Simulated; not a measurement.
**How the surface energy of the (110) face of diamond moves with the method**

No measured value is used here.

```csv
level (code),value (J/m²)
LDA,___
PBE,5.16
r²SCAN,5.63
```

Question: Complete the blanks.

Answer: 
- LDA, value (J/m²): 5.90

Computed faces are unreconstructed. Each level is taken at its own relaxed cell. The program's density-functional and Hartree–Fock values are scalar-relativistic unless marked +SOC, with PAW data made under PBE.
